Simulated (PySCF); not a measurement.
**MgCl (SMILES [Mg][Cl]) at NEVPT2(3,3)/STO-3G**

What is the energy change on altering one bond length of MgCl at NEVPT2(3,3)/STO-3G? The job is set up through a Python script.

The calculation is run with PySCF 2.14.0.

10 further runs of the same task are left out: 10 set aside as unsound or not needed.

**1. The structure to begin with**

MgCl: 2 atoms, total charge 0, spin state doublet. As SMILES, `[Mg][Cl]`. The coordinates come from a PBE0-D4/def2-TZVP relaxation.

Bond lengths: Mg1–Cl2 2.210 Å.

**2. The energy at NEVPT2(3,3)/STO-3G**

Input file job.py:

```python
import numpy
from pyscf import gto, scf, mp, mcscf, mrpt

system = gto.M(
    atom='''
Mg   0.955300  -0.365300   0.475300
Cl  -0.925900   0.305200  -0.471200
''',
    spin=1,
    verbose=3,
    charge=0,
    basis='sto-3g',
    max_memory=1860,
)

mf = scf.ROHF(system)
mf.conv_tol = 1e-10
mf.kernel()
if not mf.converged:
    mf = mf.newton().run(mf.mo_coeff, mf.mo_occ)

pt = mp.MP2(scf.addons.convert_to_uhf(mf)).run()
noons, natorbs = mcscf.addons.make_natural_orbitals(pt)
print('natural occupations', numpy.round(noons[:40], 4))
cas = mcscf.CASSCF(mf, 3, 3)
cas.fix_spin_(ss=0.75)
cas.natorb = True
cas.kernel(natorbs)
e_pt2 = mrpt.NEVPT(cas).kernel()
energy = cas.e_tot + e_pt2
print(f'total energy: {energy:.8f} hartree')
```

The run is started by

```sh
$ OMP_NUM_THREADS=1 python job.py
```

The program printed:

```text
converged SCF energy = -651.741600274574
E(UMP2) = -651.764102041204  E_corr = -0.0225017666297485
E(SCS-UMP2) = -651.763619722846  E_corr = -0.0220194482715885
natural occupations [2.     2.     2.     2.     2.     2.     1.9999 1.9996 1.9994 1.9994
 1.9984 1.9979 1.9979 1.9955 1.0005 0.0048 0.0034 0.0034]
CASSCF energy = -651.745335789051
CASCI E = -651.745335789051  E(CI) = -2.02304098531852  S^2 = 0.7500000
Sr    (-1)',   E = -0.00000000000000
Si    (+1)',   E = -0.00030744982319
Sijrs (0)  ,   E = -0.00685949415582
Sijr  (+1) ,   E = -0.00707839426863
Srsi  (-1) ,   E = -0.00001584742759
Srs   (-2) ,   E = -0.00084303189991
Sij   (+2) ,   E = -0.00168559602248
Sir   (0)' ,   E = -0.00337624444172
Nevpt2 Energy = -0.020166058039337
total energy: -651.76550185 hartree
```

Wall time 0.88 s (1 thread of Arm Neoverse V2, shared host); peak memory 0.12 GiB.

**3. The distorted shape**

Input file run.py:

```python
import numpy
from pyscf import gto, scf, mp, mcscf, mrpt

mol = gto.M(
    atom='''
Mg     1.331568    -0.499410     0.664614
Cl    -0.925900     0.305200    -0.471200
''',
    basis='sto-3g',
    max_memory=1860,
    verbose=3,
    spin=1,
)

myscf = mol.ROHF()
myscf.conv_tol = 1e-10
myscf.kernel()
if not myscf.converged:
    myscf = myscf.newton().run(myscf.mo_coeff, myscf.mo_occ)

pt = mp.MP2(scf.addons.convert_to_uhf(myscf)).run()
noons, natorbs = mcscf.addons.make_natural_orbitals(pt)
print('natural occupations', numpy.round(noons[:40], 4))
cas = mcscf.CASSCF(myscf, 3, 3)
cas.fix_spin_(ss=0.75)
cas.natorb = True
cas.kernel(natorbs)
e_pt2 = mrpt.NEVPT(cas).kernel()
etot = cas.e_tot + e_pt2
print(f'total energy: {etot:.8f} hartree')
```

The run is started by

```sh
$ OMP_NUM_THREADS=1 python run.py
```

The program printed:

```text
converged SCF energy = -651.700944207347
E(UMP2) = -651.722205237469  E_corr = -0.0212610301228402
E(SCS-UMP2) = -651.721939288533  E_corr = -0.0209950811860363
natural occupations [2.     2.     2.     2.     2.     2.     1.9999 1.9997 1.9997 1.9996
 1.9983 1.998  1.998  1.9949 1.0007 0.005  0.0031 0.0031]
CASSCF energy = -651.704784766641
CASCI E = -651.704784766641  E(CI) = -1.76477580043615  S^2 = 0.7500000
Sr    (-1)',   E = -0.00000000000000
Si    (+1)',   E = -0.00027916742126
Sijrs (0)  ,   E = -0.00657541887785
Sijr  (+1) ,   E = -0.00733657691014
Srsi  (-1) ,   E = -0.00001310928821
Srs   (-2) ,   E = -0.00103086084651
Sij   (+2) ,   E = -0.00176688570616
Sir   (0)' ,   E = -0.00184277734202
Nevpt2 Energy = -0.018844796392151
total energy: -651.72362956 hartree
```

It took 1.1 s on 1 thread of Arm Neoverse V2, shared host; peak memory 0.12 GiB.

**4. Results**

At NEVPT2(3,3)/STO-3G:

```
                                                           quantity          value
                                          first shape: total energy  -651.76550 Eh
                  first shape: dipole moment (Hartree–Fock density)         6.48 D
                                      distorted shape: total energy  -651.72363 Eh
              distorted shape: dipole moment (Hartree–Fock density)         9.14 D
energy change with the Mg1–Cl2 bond stretched from 2.210 to 2.652 Å       1.139 eV
```

What this shows: With the Mg1–Cl2 bond stretched from 2.210 to 2.652 Å the energy rises by 1.14 eV (26 kcal/mol). The first shape isn't relaxed at this level, so the change isn't measured from a minimum. The minimal basis adds a large error of its own.
